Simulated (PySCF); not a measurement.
C₅HN.
Numbering: `[CH:1]#[C:2][C:3]#[C:4][C:5]#[N:6]` (hydrogens: H7 on C1)

The same species was optimised twice, with GFN2-xTB and with PBE0-D3(BJ)/def2-SVP (PySCF), and the same property calculations (PySCF, gas phase) were run on both structures.

| coordinate | GFN2-xTB | PBE0-D3(BJ)/def2-SVP | change |
| --- | --- | --- | --- |
| C4–C5 (Å) | 1.355 | 1.369 | +0.014 |
| C2–C3 (Å) | 1.350 | 1.364 | +0.014 |
| C5≡N6 (Å) | 1.151 | 1.164 | +0.013 |
| C1≡C2 (Å) | 1.207 | 1.217 | +0.010 |
| C3≡C4 (Å) | 1.217 | 1.222 | +0.005 |
| C2–C3–C4 (°) | 179.9 | 179.9 | 0.0 |
| C1–C2–C3 (°) | 180.0 | 179.9 | -0.1 |
| C3–C4–C5 (°) | 179.9 | 179.9 | 0.0 |
| C4–C5–N6 (°) | 179.9 | 179.9 | 0.0 |

Rotational constants: B = 1348 MHz (linear) (GFN2-xTB) against B = 1323 MHz (linear) (PBE0-D3(BJ)/def2-SVP). Point groups within 0.08 Å: C∞v and C∞v.

On the GFN2-xTB structure: HOMO (eV) -8.34 [PBE0/pcSseg-1]; LUMO (eV) -2.50 [PBE0/pcSseg-1]; dipole (D) 4.62 [PBE0/pcSseg-1]; GIAO shielding of C1 (ppm) 110.8 [PBE0/pcSseg-1]; GIAO shielding of C2 (ppm) 113.3 [PBE0/pcSseg-1]; GIAO shielding of C3 (ppm) 115.2 [PBE0/pcSseg-1]; GIAO shielding of C4 (ppm) 132.1 [PBE0/pcSseg-1]; GIAO shielding of C5 (ppm) 74.6 [PBE0/pcSseg-1]; GIAO shielding of N6 (ppm) -40.5 [PBE0/pcSseg-1].

What do these properties become on the PBE0-D3(BJ)/def2-SVP structure?

| property | level | on GFN2-xTB | on PBE0-D3(BJ)/def2-SVP | change |
| --- | --- | --- | --- | --- |
| HOMO (eV) | PBE0/pcSseg-1 | -8.34 | -8.33 | +0.01 |
| LUMO (eV) | PBE0/pcSseg-1 | -2.50 | -2.54 | -0.04 |
| dipole (D) | PBE0/pcSseg-1 | 4.62 | 4.68 | +0.06 |
| energy, GFN2-xTB geometry as zero (kcal/mol) | PBE0/pcSseg-1 | 0.0 | 0.0 | 0.0 |
| GIAO shielding of C1 (ppm) | PBE0/pcSseg-1 | 110.8 | 109.5 | -1.3 |
| GIAO shielding of C2 (ppm) | PBE0/pcSseg-1 | 113.3 | 112.5 | -0.8 |
| GIAO shielding of C3 (ppm) | PBE0/pcSseg-1 | 115.2 | 115.0 | -0.2 |
| GIAO shielding of C4 (ppm) | PBE0/pcSseg-1 | 132.1 | 131.2 | -0.9 |
| GIAO shielding of C5 (ppm) | PBE0/pcSseg-1 | 74.6 | 72.3 | -2.3 |
| GIAO shielding of N6 (ppm) | PBE0/pcSseg-1 | -40.5 | -45.2 | -4.7 |

The heavy atoms differ by 0.020 Å rms after alignment. Among bonds between heavy atoms C2–C3, C4–C5 and C5≡N6 change most and about equally (+0.013 to +0.014 Å). Changes are differences of the printed values. Neither structure is proved a minimum here.

Wall time of the runs with 7 atoms in the input: PBE0/pcSseg-1 NMR shielding (2 runs), 5.4 to 10 s each; PBE0-D3(BJ)/def2-SVP geometry optimisation, 16 s. They ran on one thread of Intel Xeon Platinum 8375C (where recorded). This isn't a like-for-like benchmark. Some hosts were shared with other jobs.
